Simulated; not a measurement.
Geometry (Å), basis def2-TZVPPD:
```xyz
2

N      0.00000     0.00000    -0.54544
N      0.00000     0.00000     0.54544
```

Output of a run of the program:

```
Functional definition: HF
integrals: 0.07 GiB planned
478 factors; integrals over basis functions are off by at most 8.4e-4 eV
mean field: 0.11 GiB planned
mean field evaluation 1: about -2957.3425 eV, gradient 9.8e0 eV
mean field evaluation 2: about -2957.3449 eV, gradient 9.8e0 eV
mean field evaluation 4: about -2957.8565 eV, gradient 3.9e-1 eV
mean field evaluation 8: about -2957.8580 eV, gradient 1.1e-4 eV
mean field evaluation 16: about -2957.9439 eV, gradient 1.1e0 eV
mean field evaluation 32: about -2958.4426 eV, gradient 3.2e0 eV
mean field evaluation 64: about -2959.1392 eV, gradient 7.2e-7 eV
mean field evaluation 96: about -2959.0767 eV, gradient 2.5e0 eV
mean field evaluation 128: about -2957.9815 eV, gradient 1.5e-1 eV
mean field evaluation 160: about -2959.1392 eV, gradient 3.1e-4 eV
mean field evaluation 192: about -2959.1369 eV, gradient 5.6e-1 eV
mean field evaluation 224: about -2957.9817 eV, gradient 2.7e-2 eV
mean field evaluation 256: about -2959.1392 eV, gradient 8.9e-4 eV
mean field -2959.13916034 eV, -108.7463583658 hartree, gradient 1.6e-6 eV, S^2 2.013847; 11 other end points of the search recorded, 0 dependent functions left out
determinant -2959.13916034 eV, -108.7463583658 hartree, with singles and doubles -2967.68863599 eV, -109.0605458009 hartree
determinant -2957.98172608 eV, -108.7038234416 hartree, with singles and doubles -2966.65933329 eV, -109.0227196244 hartree
determinant -2957.85803695 eV, -108.6992779497 hartree, with singles and doubles -2967.70305490 eV, -109.0610756862 hartree
determinant -2959.13916034 eV, -108.7463583658 hartree, with singles and doubles -2967.64418610 eV, -109.0589122978 hartree
determinant -2957.98172608 eV, -108.7038234416 hartree, with singles and doubles -2966.60536308 eV, -109.0207362560 hartree
determinant -2957.85803695 eV, -108.6992779497 hartree, with singles and doubles -2967.64801172 eV, -109.0590528867 hartree
determinant -2959.13916034 eV, -108.7463583658 hartree, with singles and doubles -2967.65015060 eV, -109.0591314892 hartree
determinant -2957.85803695 eV, -108.6992779497 hartree, with singles and doubles -2967.64811195 eV, -109.0590565699 hartree
mean field evaluation 288: about -2957.8557 eV, gradient 2.4e-2 eV
2 core orbitals not correlated
reference -2957.85803695 eV, -108.6992779497 hartree; 6, 4 occupied and 66, 68 virtual orbitals, 478 factors
second order -9.68742654 eV of doubles, -0.00000000 eV of singles
coupled cluster: 0.24 GiB planned
cycle   1  -9.79007804 eV  change   -3.0e-6 eV  update   1.3e-6
perturbative correction -0.51473177 eV, -0.0189160438 hartree
Total energy: -2968.16284677 eV, -109.0779727257 hartree
```

Task: Write an input that produces this run.

Result: Several could match; the one computed here: 
```yaml
crystal:
  periodic: [false, false, false]
  atoms:
    - {symbol: N, position_ang: [-0.00000000, -0.00000000, -0.54544247]}
    - {symbol: N, position_ang: [0.00000000, 0.00000000, 0.54544247]}
basis:
  gaussian:
    orbitals: def2-TZVPPD.json
magnetization: {spin_polarized: true, initial_magnetization: 2}
correlation: {method: ccsd_t, electrons: outside_noble_gas}
``` A basis named .json is the Basis Set Exchange file of that set.

Keys are those of the program.
